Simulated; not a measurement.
Band gap (eV) of solids built of layers or (trigonal Te, TlInSe₂) of chains, at two levels: HSE06 (PAW), and HSE06+SOC (plane waves, PAW).

| solid | HSE06 | HSE06+SOC | shift (eV) |
|---|---|---|---|
| 2H MoTe₂ | 1.11 | 1.08 | -0.03 |
| litharge SnO | 0.42 | 0.41 | -0.01 |
| GaS (P6₃/mmc, No. 194) | 2.28 | 2.27 | -0.01 |
| 1T (CdI2-type) CdI₂ | 3.31 | 2.97 | -0.34 |
| litharge PbO | 1.86 | 1.81 | -0.05 |
| TlInSe₂ (I4/mcm, No. 140) | 1.12 | 0.91 | -0.21 |
| tetradymite Bi₂Te₃ | 0.64 | 0.21 | -0.43 |
| trigonal Te | 0.58 | 0.37 | -0.21 |
| 1T (CdI2-type) PbI₂ | 2.92 | 2.05 | -0.87 |
| 1T (CdI2-type) SnSe₂ | 1.17 | 1.10 | -0.07 |

The shifts run from -0.87 eV to -0.01 eV, with a median of -0.14 eV.

Of 10 rows, HSE06+SOC is the larger in 0 and the smaller in 10. Litharge SnO ran on an 8×8×6 k-mesh with HSE06 and on 6×6×6 with HSE06+SOC, so its small shift may come partly from the mesh.

Database compounds that came out metallic weren't drawn.

Run without spin polarisation: 2H MoTe2 (HSE06 alone), litharge SnO (HSE06 alone), GaS (HSE06 alone), 1T (CdI2-type) CdI2 (HSE06 alone), litharge PbO (HSE06 alone), TlInSe2 (HSE06 alone), tetradymite Bi2Te3 (HSE06 alone), trigonal Te (HSE06 alone), 1T (CdI2-type) PbI2 (HSE06 alone), 1T (CdI2-type) SnSe2 (HSE06 alone).

Density-functional gaps are differences of (generalised) Kohn–Sham levels.

Spin–orbit coupling is included only where a level's name says +SOC; with heavier elements it mostly lowers gaps and can invert bands. Cells: HSE06 at the measured cell for 8 of them, at the measured cell (atoms relaxed with PBEsol) for 2 of them; HSE06+SOC at the measured cell for 8 of them, at the measured cell (atoms relaxed with PBEsol) for 2 of them. The program's density-functional and Hartree–Fock values are scalar-relativistic unless marked +SOC, with PAW data made under PBE.
